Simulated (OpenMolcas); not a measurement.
**A workflow on C2H3F2 (SMILES [CH2]C(F)F)**

Aim: a series of 18 runs (ROHF/ANO-XS-VDZ, CASSCF(9,8)/ANO-XS-VDZ, MC-PDFT[ftLSDA](9,8)/ANO-XS-VDZ, PC-NEVPT2(9,8)/ANO-XS-VDZ, CASPT2(8,8)/ANO-XS-VDZ, MC-PDFT[ftrevPBE](9,8)/ANO-XS-VDZ, CASPT2[IPEA 0.15](9,8)/ANO-XS-VDZ, CASPT2[IPEA 0](9,8)/ANO-XS-VDZ, and more) of C2H3F2. 

Program for the calculation: OpenMolcas 26.06.

1 further run of the same task is left out (set aside as unsound or not needed).

**1. The molecule**

C2H3F2: 7 atoms, total charge 0, spin state doublet. SMILES: `[CH2]C(F)F`. The coordinates come from a PBE0-D4/def2-TZVP relaxation. This is one conformer, not always the lowest.

Bond lengths: C1–C2 1.473 Å, C2–F3 1.362 Å, C2–F4 1.361 Å, C1–H5 1.081 Å, C1–H6 1.081 Å, C2–H7 1.100 Å. Angles: C1–C2–F3 110.7°, C1–C2–F4 110.7°, F3–C2–F4 107.7°, C1–C2–H7 113.7°, F3–C2–H7 106.8°, F4–C2–H7 106.9°, C2–C1–H5 119.5°, C2–C1–H6 119.4°, H5–C1–H6 120.7°.

**2. The energy at ROHF/ANO-XS-VDZ (DKH2, RICD fitting) (run 1)**

Input file step1.input:

```
&GATEWAY
  Coord
  7
  bohr
  C     -0.88439183     1.40425548    -0.04743213
  C      0.65913647    -0.91292669    -0.01795240
  F      0.94467409    -1.78465735     2.38634615
  F     -0.46449468    -2.77109439    -1.39631863
  H     -1.99819640     1.84815215    -1.70018659
  H     -0.71053702     2.74331542     1.48419090
  H      2.56946061    -0.65554599    -0.79538573
  Basis=ANO-XS-VDZ
  Group=NoSym
  RICD

&SEWARD
  Relativistic=R02E00

&SCF
  UHF
  Spin=2
  PrOrbitals=1 2

&RASSCF
  FileOrb=$Project.UnaOrb
  Spin=2
  Nactel=1 0 0
  Inactive=16
  Ras2=1
  OutOrbitals=Canonical
  OrbListing=Nothing
```

The run is started by

```sh
export MOLCAS_MEM=1860
pymolcas step1.input > step1.log
```

Standard output (excerpt; [...] marks lines left out):

```text
--- Start Module: gateway ---
[...]
--- Stop Module: gateway /rc=_RC_ALL_IS_WELL_ ---
[...]
      Basis functions           42
[...]
--- Start Module: scf ---
[...]
       Convergence after  13 Iterations
[...]
::    Total SCF energy                               -276.4267707846
[...]
      Total spin, S                                     0.5058761734
[...]
--- Stop Module: scf /rc=_RC_ALL_IS_WELL_ ---
[...]
--- Start Module: rasscf ---
[...]
      Number of active orbitals                  1
[...]
      Spin quantum number                      0.5
[...]
      Active orbitals                            1
[...]
      Number of CSFs                             1
[...]
      Number of root(s) required                 1
[...]
      Convergence after  7 iterations
[...]
      printout of CI-coefficients larger than  0.05 for root  1
      energy=    -276.423441
      conf/sym  1     Coeff  Weight
             1  u   1.00000 1.00000
      Natural orbitals and occupation numbers for root  1
      sym 1:   1.000000
      ************************************************************************************************************************
      *                                                    Final results                                                     *
[...]
::    RASSCF root number  1 Total energy:   -276.42344091
[...]
      Total electronic charge=   33.000000
      Total            charge=   -0.000000
[...]
      Dipole Moment (debye):
      Origin of the operator (angstrom)=    0.0511   -0.6241    0.1384
                   X=  6.0879E-01               Y=  2.7185E+00               Z= -9.4539E-01           Total=  2.9419E+00
      Quadrupole Moment (debye*angstrom):
[...]
--- Stop Module: rasscf /rc=_RC_ALL_IS_WELL_ ---
[...]
```

Run time: 2.9 s. Hardware: 1 thread of Intel Xeon Platinum 8375C at 2.90GHz (Ice Lake), shared host; peak memory 0.083 GiB.

**3. The vertical excitations at CASSCF(9,8)/ANO-XS-VDZ (DKH2, RICD fitting, 3 states averaged) (run 2)**

Input file step2.input:

```
* C2H3F2 CASSCF

&GATEWAY
  Coord
  7
  bohr
  C     -0.88439183     1.40425548    -0.04743213
  C      0.65913647    -0.91292669    -0.01795240
  F      0.94467409    -1.78465735     2.38634615
  F     -0.46449468    -2.77109439    -1.39631863
  H     -1.99819640     1.84815215    -1.70018659
  H     -0.71053702     2.74331542     1.48419090
  H      2.56946061    -0.65554599    -0.79538573
  Basis=ANO-XS-VDZ
  Group=NoSym
  RICD

&SEWARD
  Relativistic=R02E00

&RASSCF
  FileOrb=$CurrDir/step1.RasOrb
  Spin=2
  Nactel=9 0 0
  Inactive=12
  Ras2=8
  CIRoot=3 3 1
  OrbListing=Nothing
  OrbAppear=Compact
```

The run is started by

```sh
export MOLCAS_MEM=1860
pymolcas step2.input > step2.log
```

Standard output (excerpt; [...] marks lines left out):

```text
--- Start Module: gateway ---
[...]
--- Stop Module: gateway /rc=_RC_ALL_IS_WELL_ ---
--- Start Module: seward ---
[...]
      Basis functions           42
--- Stop Module: seward /rc=_RC_ALL_IS_WELL_ ---
--- Start Module: rasscf ---
[...]
      Number of active orbitals                  8
[...]
      Spin quantum number                      0.5
[...]
      Active orbitals                            8
[...]
      Number of CSFs                          2352
[...]
      Number of root(s) required                 3
[...]
      Convergence after 23 iterations
[...]
      printout of CI-coefficients larger than  0.05 for root  1
      energy=    -276.477309
      conf/sym  11111111     Coeff  Weight
             1  2222u000  -0.85853 0.73707
             5  222u2000  -0.47868 0.22913
           166  2202u002  -0.05646 0.00319
           215  2022u020  -0.05331 0.00284
[...]
      Natural orbitals and occupation numbers for root  1
      sym 1:   1.981787   1.980188   1.978392   1.998953   1.000022   0.021871   0.020020   0.018767
      Natural orbitals and occupation numbers for root  2
      sym 1:   1.988808   1.977908   1.973986   1.005399   1.995323   0.018682   0.022177   0.017717
      Natural orbitals and occupation numbers for root  3
      sym 1:   1.997132   1.979877   1.002306   1.976775   1.993415   0.019732   0.020369   0.010394
      ************************************************************************************************************************
      *                                                    Final results                                                     *
[...]
::    RASSCF root number  1 Total energy:   -276.47730895
::    RASSCF root number  2 Total energy:   -276.19545475
::    RASSCF root number  3 Total energy:   -276.18404254
[...]
      Total electronic charge=   33.000000
      Total            charge=   -0.000000
[...]
      Dipole Moment (debye):
      Origin of the operator (angstrom)=    0.0511   -0.6241    0.1384
                   X=  1.1533E-01               Y=  3.7849E+00               Z= -1.0449E+00           Total=  3.9282E+00
      Quadrupole Moment (debye*angstrom):
[...]
--- Stop Module: rasscf /rc=_RC_ALL_IS_WELL_ ---
[...]
```

It took 4.8 s on 1 thread of Intel Xeon Platinum 8375C at 2.90GHz (Ice Lake), shared host; peak memory 0.086 GiB.

The roots found:

| excited state | energy (eV) |
| --- | --- |
| 1 | 7.670 |
| 2 | 7.980 |

Runs 3 to 10 aren't shown in full; the table further down has their settings and results.

**4. The vertical excitations at CASSCF(9,8)/ANO-XS-VDZ (DKH2, RICD fitting, 3 states averaged) (run 11)**

Input file step11.inp:

```
&GATEWAY
  COORD
  7
  bohr
  C     -0.88439183     1.40425548    -0.04743213
  C      0.65913647    -0.91292669    -0.01795240
  F      0.94467409    -1.78465735     2.38634615
  F     -0.46449468    -2.77109439    -1.39631863
  H     -1.99819640     1.84815215    -1.70018659
  H     -0.71053702     2.74331542     1.48419090
  H      2.56946061    -0.65554599    -0.79538573
  BASIS=ANO-XS-VDZ
  GROUP=NoSym
  RICD

&SEWARD
  RELATIVISTIC=R02E00

&RASSCF
  FILEORB=$CurrDir/step2.RasOrb
  SPIN=2
  NACTEL=9 0 0
  INACTIVE=12
  RAS2=8
  CIROOT=3 3 1
  ORBLISTING=Nothing
  ORBAPPEAR=Compact

&RASSI
  NROFJOBIPHS=1 all
```

The run is started by

```sh
export MOLCAS_MEM=1860
pymolcas step11.inp > step11.log
```

Standard output (excerpt; [...] marks lines left out):

```text
--- Start Module: gateway ---
[...]
      Basis functions           42
[...]
      Number of active orbitals                  8
[...]
      Spin quantum number                      0.5
[...]
      Active orbitals                            8
[...]
      Number of CSFs                          2352
[...]
      Number of root(s) required                 3
[...]
      Convergence after  7 iterations
[...]
      printout of CI-coefficients larger than  0.05 for root  1
      energy=    -276.477309
      conf/sym  11111111     Coeff  Weight
             1  2222u000   0.85842 0.73688
             5  222u2000   0.47888 0.22933
           166  2202u002   0.05645 0.00319
           215  2022u020   0.05330 0.00284
[...]
      Natural orbitals and occupation numbers for root  1
      sym 1:   1.981788   1.980189   1.978393   1.998953   1.000022   0.021870   0.020019   0.018767
      Natural orbitals and occupation numbers for root  2
      sym 1:   1.988808   1.977907   1.973987   1.005400   1.995322   0.018682   0.022178   0.017717
      Natural orbitals and occupation numbers for root  3
      sym 1:   1.997132   1.979878   1.002306   1.976776   1.993415   0.019731   0.020369   0.010393
      ************************************************************************************************************************
      *                                                    Final results                                                     *
[...]
::    RASSCF root number  1 Total energy:   -276.47730869
::    RASSCF root number  2 Total energy:   -276.19545538
::    RASSCF root number  3 Total energy:   -276.18404218
[...]
      Dipole Moment (debye):
      Origin of the operator (angstrom)=    0.0511   -0.6241    0.1384
                   X=  1.1538E-01               Y=  3.7850E+00               Z= -1.0447E+00           Total=  3.9283E+00
      Quadrupole Moment (debye*angstrom):
[...]
::    RASSI State    1     Total energy:    -276.47730869109904
::    RASSI State    2     Total energy:    -276.19545538094633
::    RASSI State    3     Total energy:    -276.18404217612800
[...]
  SPIN-FREE ENERGIES:
  (Shifted by EMIN (a.u.) =       -276.4773086911)
 SF State       Relative EMIN(au)   Rel lowest level(eV)    D:o, cm**(-1)
     1             0.0000000000        0.0000000000              0.0000
     2             0.2818533102        7.6696192873          61859.6513
     3             0.2932665150        7.9801884119          64364.5603
[...]
```

Run time: 3.6 s. Hardware: 1 thread of Intel Xeon Platinum 8375C at 2.90GHz (Ice Lake), shared host; peak memory 0.09 GiB.

The roots found:

| excited state | energy (eV) | strength |
| --- | --- | --- |
| 1 | 7.670 | 0.0014 |
| 2 | 7.980 | 0.0002 |

Runs 12 to 17 aren't shown in full; the table further down has their settings and results.

(Part 1 of 2 ends here.)
